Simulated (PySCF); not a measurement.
Species: C₂HClN₂O.
Numbering: `[Cl:1][c:2]1[n:3][cH:4][o:5][n:6]1` (hydrogens: H7 on C4)

Level of theory: EOM-IP-CCSD/aug-cc-pVDZ in PySCF, restricted Hartree–Fock reference, frozen core, non-relativistic, gas phase, PBE0-D3(BJ)/def2-SVP geometry.

Hartree–Fock orbital energies give these Koopmans values (eV): HOMO 11.31, HOMO-1 12.88, HOMO-2 13.36, HOMO-3 13.69, HOMO-4 14.96, HOMO-5 15.08, HOMO-6 16.81, HOMO-7 17.75.

What vertical ionisation energies does EOM-IP-CCSD give?

| leading hole (HF orbital) | Koopmans (eV) | EOM-IP-CCSD (eV) | change (eV) | one-hole share |
| --- | --- | --- | --- | --- |
| HOMO | 11.31 | 10.83 | -0.48 | 0.95 |
| HOMO-3 | 13.69 | 11.69 | -2.00 | 0.94 |
| HOMO-1 | 12.88 | 12.11 | -0.77 | 0.94 |
| HOMO-2 | 13.36 | 12.37 | -0.99 | 0.95 |
| HOMO-4 | 14.96 | 12.86 | -2.10 | 0.94 |
| HOMO-5 | 15.08 | 13.92 | -1.16 | 0.94 |
| HOMO-6 | 16.81 | 15.34 | -1.47 | 0.95 |
| HOMO-7 | 17.75 | 16.20 | -1.55 | 0.95 |

Does the order of the lines follow the orbital energies?

No: the HOMO-3 hole (11.69 eV) falls below the HOMO-1 hole (12.11 eV); the HOMO-3 hole (11.69 eV) falls below the HOMO-2 hole (12.37 eV). The corrections run from -2.10 to -0.48 eV, with a mean of -1.32 eV over the 8 lines; no line lies above its Koopmans value. Koopmans values leave out both the relaxation of the orbitals and the change in correlation energy.

At what kinetic energies would He II light (40.81 eV) eject these electrons?

29.98 eV (HOMO), 29.12 eV (HOMO-3), 28.70 eV (HOMO-1), 28.44 eV (HOMO-2), 27.95 eV (HOMO-4), 26.89 eV (HOMO-5), 25.47 eV (HOMO-6), 24.61 eV (HOMO-7).

What total energy has the lowest final state, and which wavelength reaches it?

E(CCSD) + ionisation energy = -720.50715 + 0.39805 = -720.10910 Eh, at the geometry of the initial state. The threshold wavelength is 1239.84 eV nm/10.83 eV = 114.5 nm.

One root was sought for each valence orbital with −ε under 21 eV, eight at most, so deeper holes and satellites are missing; no vibrational structure.

The PySCF run behind this (7 atoms in its input) took 7.2 min on one thread of Arm Neoverse V1, with a peak memory of 2.5 GiB. The host was shared, so the time is rough.
